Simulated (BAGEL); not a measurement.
# RI-MP2/cc-pVDZ (density fitting with cc-pvqz-jkfit) run of C5H10 (trans-2-pentene)

Aim: the energy change on altering one bond length of C5H10 (trans-2-pentene) at RI-MP2/cc-pVDZ (density fitting with cc-pvqz-jkfit), from 2 runs. 

The calculation is run with BAGEL 1.2.2.

## 1. The system as given

C5H10: 15 atoms, total charge 0, spin state singlet. SMILES: `C/C=C/CC`. Geometry: relaxed at PBE0-D4/def2-TZVP. This is one conformer, not always the lowest.

Bond lengths: C1–C2 1.490 Å, C2–C3 1.327 Å, C3–C4 1.492 Å, C4–C5 1.525 Å, C1–H6 1.092 Å, C1–H7 1.095 Å, C1–H8 1.095 Å, C2–H9 1.090 Å, C3–H10 1.091 Å, C4–H11 1.097 Å, C4–H12 1.094 Å, C5–H13 1.093 Å, C5–H14 1.093 Å, C5–H15 1.092 Å. Some angles: C1–C2–C3 125.2°, C2–C3–C4 125.3°, C3–C4–C5 112.6°, C1–C2–H9 116.4°, C3–C2–H9 118.4°, C2–C1–H6 111.4°, C2–C1–H7 111.2°, C2–C1–H8 111.2°, C2–C3–H10 118.6°, C4–C3–H10 116.1°.

## 2. A single-point energy at RI-MP2/cc-pVDZ (density fitting with cc-pvqz-jkfit)

Input file calc.json:

```json
{ "bagel" : [

{
  "title" : "molecule",
  "basis" : "cc-pvdz.json",
  "df_basis" : "cc-pvqz-jkfit",
  "angstrom" : true,
  "geometry" : [
    { "atom" : "C", "xyz" : [   -0.861870,   -2.126480,    1.144670 ] },
    { "atom" : "C", "xyz" : [    0.071020,   -1.200020,    0.443520 ] },
    { "atom" : "C", "xyz" : [   -0.294820,   -0.153720,   -0.286570 ] },
    { "atom" : "C", "xyz" : [    0.637840,    0.782260,   -0.980280 ] },
    { "atom" : "C", "xyz" : [    0.497660,    2.219230,   -0.490320 ] },
    { "atom" : "H", "xyz" : [   -1.902810,   -1.834710,    0.991090 ] },
    { "atom" : "H", "xyz" : [   -0.668200,   -2.143800,    2.222070 ] },
    { "atom" : "H", "xyz" : [   -0.740680,   -3.154920,    0.789070 ] },
    { "atom" : "H", "xyz" : [    1.134860,   -1.413500,    0.545900 ] },
    { "atom" : "H", "xyz" : [   -1.358520,    0.066050,   -0.387940 ] },
    { "atom" : "H", "xyz" : [    0.441910,    0.755740,   -2.059490 ] },
    { "atom" : "H", "xyz" : [    1.667710,    0.438250,   -0.843060 ] },
    { "atom" : "H", "xyz" : [   -0.524720,    2.582410,   -0.625790 ] },
    { "atom" : "H", "xyz" : [    1.164620,    2.890670,   -1.036210 ] },
    { "atom" : "H", "xyz" : [    0.736010,    2.292550,    0.573320 ] }
  ]
},
{ "title" : "hf", "charge" : 0 },
{ "title" : "mp2", "charge" : 0, "ncore" : 5 }

]}
```

The basis set cc-pVDZ is read from a file made from the Basis Set Exchange's data (not shown).

The run is started by

```
$ BAGEL_NUM_THREADS=1 BAGEL calc.json > calc.out
```

The log of the run:

```text
* using 1 threads per process

  ===============================================================
  ===============================================================

  *** Geometry ***

  { "atom" : "C", "xyz" : [     -1.628698,     -4.018465,      2.163113 ] },
  { "atom" : "C", "xyz" : [      0.134208,     -2.267709,      0.838131 ] },
  { "atom" : "C", "xyz" : [     -0.557129,     -0.290489,     -0.541539 ] },
  { "atom" : "C", "xyz" : [      1.205343,      1.478257,     -1.852461 ] },
  { "atom" : "C", "xyz" : [      0.940441,      4.193737,     -0.926571 ] },
  { "atom" : "H", "xyz" : [     -3.595790,     -3.467099,      1.872889 ] },
  { "atom" : "H", "xyz" : [     -1.262715,     -4.051195,      4.199104 ] },
  { "atom" : "H", "xyz" : [     -1.399682,     -5.961935,      1.491126 ] },
  { "atom" : "H", "xyz" : [      2.144575,     -2.671128,      1.031601 ] },
  { "atom" : "H", "xyz" : [     -2.567231,      0.124816,     -0.733100 ] },
  { "atom" : "H", "xyz" : [      0.835089,      1.428142,     -3.891872 ] },
  { "atom" : "H", "xyz" : [      3.151515,      0.828172,     -1.593153 ] },
  { "atom" : "H", "xyz" : [     -0.991577,      4.880048,     -1.182572 ] },
  { "atom" : "H", "xyz" : [      2.200813,      5.462575,     -1.958153 ] },
  { "atom" : "H", "xyz" : [      1.390857,      4.332292,      1.083418 ] },

  Number of auxiliary basis functions:     1040

  Since a DF basis is specified, we compute 2- and 3-index integrals:
    o Being stored without compression. Storage requirement is 0.120 GB

  Number of basis functions:      120
  Number of electrons      :       40

    * METHOD: MOLECULE                             1.17

  *** RHF ***

  === Nuclear Repulsion ===
   169.3700363348

      * DIIS with orbital gradients will be used.

  === RHF iteration (cc-pvdz.json) ===
      0       -194.96039921          0.01248838           0.21
      1       -195.13583525          0.00490793           0.22
      2       -195.15858570          0.00133009           0.22
      3       -195.16067659          0.00019765           0.21
      4       -195.16071327          0.00006477           0.22
      5       -195.16071842          0.00001753           0.22
      6       -195.16071879          0.00000482           0.21
      7       -195.16071883          0.00000131           0.21
      8       -195.16071883          0.00000048           0.21
      9       -195.16071884          0.00000020           0.22
     10       -195.16071884          0.00000005           0.22
     11       -195.16071884          0.00000003           0.22
     12       -195.16071884          0.00000001           0.21
    * SCF iteration converged.

    * Permanent dipole moment:
           (   -0.010129,     0.014315,    -0.007594) a.u.

    * METHOD: HF                                   3.24

  *** RHF ***

  === Nuclear Repulsion ===
   169.3700363348

      * DIIS with orbital gradients will be used.

  === RHF iteration (cc-pvdz.json) ===
      0       -195.16071884          0.00000000           0.22
    * SCF iteration converged.

    * Permanent dipole moment:
           (   -0.010129,     0.014314,    -0.007593) a.u.

  === DF-MP2 calculation ===

    * freezing 5 orbitals
    * 3-index integral transformation done
    * assembly done

      MP2 correlation energy:   -0.7035950330      0.20

      MP2 total energy:       -195.8643138685

    * METHOD: MP2                                  0.67

  ===============================================================
```

Run time: 5.4 s. Hardware: 1 thread of Intel Xeon 6975P-C (Granite Rapids), shared host; peak memory 0.34 GiB.

## 3. The distorted shape

Input file input.json:

```json
{ "bagel" : [

{
  "title" : "molecule",
  "basis" : "cc-pvdz.json",
  "df_basis" : "cc-pvqz-jkfit",
  "angstrom" : true,
  "geometry" : [
    { "atom" : "C", "xyz" : [   -1.001774,   -2.265419,    1.249820 ] },
    { "atom" : "C", "xyz" : [    0.071020,   -1.200020,    0.443520 ] },
    { "atom" : "C", "xyz" : [   -0.294820,   -0.153720,   -0.286570 ] },
    { "atom" : "C", "xyz" : [    0.637840,    0.782260,   -0.980280 ] },
    { "atom" : "C", "xyz" : [    0.497660,    2.219230,   -0.490320 ] },
    { "atom" : "H", "xyz" : [   -2.042714,   -1.973649,    1.096240 ] },
    { "atom" : "H", "xyz" : [   -0.808104,   -2.282739,    2.327220 ] },
    { "atom" : "H", "xyz" : [   -0.880584,   -3.293859,    0.894220 ] },
    { "atom" : "H", "xyz" : [    1.134860,   -1.413500,    0.545900 ] },
    { "atom" : "H", "xyz" : [   -1.358520,    0.066050,   -0.387940 ] },
    { "atom" : "H", "xyz" : [    0.441910,    0.755740,   -2.059490 ] },
    { "atom" : "H", "xyz" : [    1.667710,    0.438250,   -0.843060 ] },
    { "atom" : "H", "xyz" : [   -0.524720,    2.582410,   -0.625790 ] },
    { "atom" : "H", "xyz" : [    1.164620,    2.890670,   -1.036210 ] },
    { "atom" : "H", "xyz" : [    0.736010,    2.292550,    0.573320 ] }
  ]
},
{ "title" : "hf" },
{ "title" : "mp2", "ncore" : 5 }

]}
```

The basis set cc-pVDZ is read from a file made from the Basis Set Exchange's data (not shown).

The run is started by

```
$ BAGEL_NUM_THREADS=1 BAGEL input.json > input.out
```

The log of the run:

```text
* using 1 threads per process

  ===============================================================
  ===============================================================

  *** Geometry ***

  { "atom" : "C", "xyz" : [     -1.893078,     -4.281021,      2.361818 ] },
  { "atom" : "C", "xyz" : [      0.134208,     -2.267709,      0.838131 ] },
  { "atom" : "C", "xyz" : [     -0.557129,     -0.290489,     -0.541539 ] },
  { "atom" : "C", "xyz" : [      1.205343,      1.478257,     -1.852461 ] },
  { "atom" : "C", "xyz" : [      0.940441,      4.193737,     -0.926571 ] },
  { "atom" : "H", "xyz" : [     -3.860170,     -3.729656,      2.071593 ] },
  { "atom" : "H", "xyz" : [     -1.527095,     -4.313752,      4.397808 ] },
  { "atom" : "H", "xyz" : [     -1.664063,     -6.224491,      1.689831 ] },
  { "atom" : "H", "xyz" : [      2.144575,     -2.671128,      1.031601 ] },
  { "atom" : "H", "xyz" : [     -2.567231,      0.124816,     -0.733100 ] },
  { "atom" : "H", "xyz" : [      0.835089,      1.428142,     -3.891872 ] },
  { "atom" : "H", "xyz" : [      3.151515,      0.828172,     -1.593153 ] },
  { "atom" : "H", "xyz" : [     -0.991577,      4.880048,     -1.182572 ] },
  { "atom" : "H", "xyz" : [      2.200813,      5.462575,     -1.958153 ] },
  { "atom" : "H", "xyz" : [      1.390857,      4.332292,      1.083418 ] },

  Number of auxiliary basis functions:     1040

  Since a DF basis is specified, we compute 2- and 3-index integrals:
    o Being stored without compression. Storage requirement is 0.120 GB

  Number of basis functions:      120
  Number of electrons      :       40

    * METHOD: MOLECULE                             1.16

  *** RHF ***

  === Nuclear Repulsion ===
   165.5293903107

      * DIIS with orbital gradients will be used.

  === RHF iteration (cc-pvdz.json) ===
      0       -194.95127567          0.01201569           0.21
      1       -195.11775155          0.00470068           0.21
      2       -195.13881338          0.00139406           0.21
      3       -195.14095997          0.00033455           0.21
      4       -195.14106360          0.00006440           0.20
      5       -195.14107004          0.00001893           0.21
      6       -195.14107055          0.00000634           0.21
      7       -195.14107063          0.00000185           0.21
      8       -195.14107063          0.00000064           0.21
      9       -195.14107063          0.00000022           0.21
     10       -195.14107063          0.00000006           0.21
     11       -195.14107063          0.00000004           0.21
     12       -195.14107063          0.00000001           0.21
    * SCF iteration converged.

    * Permanent dipole moment:
           (    0.004400,    -0.024925,     0.014213) a.u.

    * METHOD: HF                                   3.11

  *** RHF ***

  === Nuclear Repulsion ===
   165.5293903107

      * DIIS with orbital gradients will be used.

  === RHF iteration (cc-pvdz.json) ===
      0       -195.14107063          0.00000000           0.21
    * SCF iteration converged.

    * Permanent dipole moment:
           (    0.004400,    -0.024926,     0.014214) a.u.

  === DF-MP2 calculation ===

    * freezing 5 orbitals
    * 3-index integral transformation done
    * assembly done

      MP2 correlation energy:   -0.7052969757      0.20

      MP2 total energy:       -195.8463676095

    * METHOD: MP2                                  0.64

  ===============================================================
```

Run time: 5.1 s. Hardware: 1 thread of Intel Xeon 6975P-C (Granite Rapids), shared host; peak memory 0.34 GiB.

## 4. Outcome

At RI-MP2/cc-pVDZ (density fitting with cc-pvqz-jkfit), 5 core orbitals frozen:

| quantity | value |
| --- | --- |
| first shape: total energy | -195.86431 Eh |
| first shape: correlation energy (5 core orbitals frozen) | -703.6 mEh |
| distorted shape: total energy | -195.84637 Eh |
| distorted shape: correlation energy (5 core orbitals frozen) | -705.3 mEh |
| energy change with the C1–C2 bond stretched from 1.490 to 1.713 Å | 0.488 eV |

With the C1–C2 bond stretched from 1.490 to 1.713 Å the energy rises by 0.49 eV (11.3 kcal/mol). The first shape isn't relaxed at this level, so the change isn't measured from a minimum.
